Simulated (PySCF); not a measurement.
One formula, C3H4FN, several structures.

PySCF, CAM-B3LYP/def2-SVPD, density fitting, gas phase; each molecule at its own PBE0-D3(BJ)/def2-SVP geometry, one conformer. Singlet excitations by full TDDFT with frozen cores, triplets by Tamm–Dancoff TDDFT and ionisation energies by ΔSCF, from the lowest of the holes tried. 

Torsions of the conformers computed, which needn't be the lowest (atom-mapped SMILES):
- `[CH2:1]=[N:2]/[CH:3]=[CH:4]/[F:5]`: C1–N2–C3–C4 180°
- `[H]/[N:5]=[CH:4]\[C:2](=[CH2:1])[F:3]`: C1–C2–C4–N5 0°
- `[H]/[N:1]=[CH:2]\[CH:3]=[CH:4]\[F:5]`: N1–C2–C3–C4 180°
- `[H]/[N:1]=[CH:2]/[CH:3]=[CH:4]\[F:5]`: N1–C2–C3–C4 -179°
- `[N:1]#[C:2][CH2:3][CH2:4][F:5]`: C2–C3–C4–F5 180°
- `[F:1][CH2:2][C@H:3]1[CH:4]=[N:5]1`: F1–C2–C3–C4 80°
- `[F:1][CH2:2][C:3]1=[N:4][CH2:5]1`: F1–C2–C3–N4 164°
- `[CH2:1]=[N:2]/[CH:3]=[CH:4]\[F:5]`: C1–N2–C3–C4 180°

Reference: `C=N/C=C/F`, with HOMO energy -8.48 eV, LUMO energy -0.17 eV, lowest singlet excitation 4.70 eV, lowest triplet excitation 3.23 eV, mean polarisability 51.0 au, dipole moment 1.61 D and vertical ionisation energy 9.48 eV.

Changes against it:

```tsv
molecule	Δ electronic energy (kcal/mol)	Δ HOMO energy (eV)	Δ LUMO energy (eV)	Δ lowest singlet excitation (eV)	Δ lowest triplet excitation (eV)	Δ mean polarisability (au)	Δ dipole moment (D)	Δ vertical ionisation energy (eV)
[H]/N=C\C=C\F	-6.8	-0.62	-0.12	+0.29	+0.28	-2.5	+0.01	+0.61
[H]/N=C/C=C\F	-7.8	-0.48	-0.15	+0.13	+0.20	-2.3	-0.35	+0.48
C[C@@H](F)C#N	-20.0	-2.78	+0.89	+2.56	+2.91	-9.6	+2.10	+2.95
FCC1=NC1	+18.1	-1.07	+0.65	+0.73	+1.35	-9.4	-0.48	+1.13
C=N/C=C\F	+1.4	-0.01	-0.09	-0.17	-0.02	+0.1	+1.19	+0.01
```

Rows whose labels were lost:

```tsv
row	Δ electronic energy (kcal/mol)	Δ HOMO energy (eV)	Δ LUMO energy (eV)	Δ lowest singlet excitation (eV)	Δ lowest triplet excitation (eV)	Δ mean polarisability (au)	Δ dipole moment (D)	Δ vertical ionisation energy (eV)
P	+18.9	-1.21	+0.36	+0.53	+1.26	-10.2	-0.73	+1.31
Q	-22.2	-2.69	+1.10	+2.92	+3.05	-9.7	+0.53	+2.90
R	-5.3	-0.75	-0.62	-0.05	+0.03	-5.2	+0.42	+0.78
```

Problem. Which row belongs to which of `[H]/N=C\C(=C)F`, `N#CCCF` and `FC[C@H]1C=N1`?

Solution. P = `FC[C@H]1C=N1`, Q = `N#CCCF` and R = `[H]/N=C\C(=C)F`. P and Q are told apart most clearly by the electronic energy (+18.9 against -22.2 kcal/mol); P and R are told apart most clearly by the electronic energy (+18.9 against -5.3 kcal/mol); Q and R are told apart most clearly by the lowest triplet excitation (+3.05 against +0.03 eV); P comes close to the labelled row of `FCC1=NC1` in every column; R lies nearest to the labelled row of `[H]/N=C\C=C\F`.

Problem. Fit a straight line for the change of the vertical ionisation energy against that of the lowest singlet excitation over the labelled rows, and test it on P, Q and R.

Solution. Over the 5 labelled rows the slope is 1.05 eV/eV, the intercept +0.29 eV, r = 1.00 and the standard error 0.081 eV. P: predicted +0.85, computed +1.31 eV; Q: predicted +3.36, computed +2.90 eV; R: predicted +0.24, computed +0.78 eV. The mean miss is 0.49 eV, against 0.8 eV for guessing the labelled rows' mean: the line helps only a little.

Timing: 9 timed runs behind this (TDDFT CAM-B3LYP/def2-SVPD; inputs of 9 atoms) took 35 to 76 s of wall time each (median 45 s), on one thread of Arm Neoverse V2 (where recorded). Some hosts were shared with other jobs.
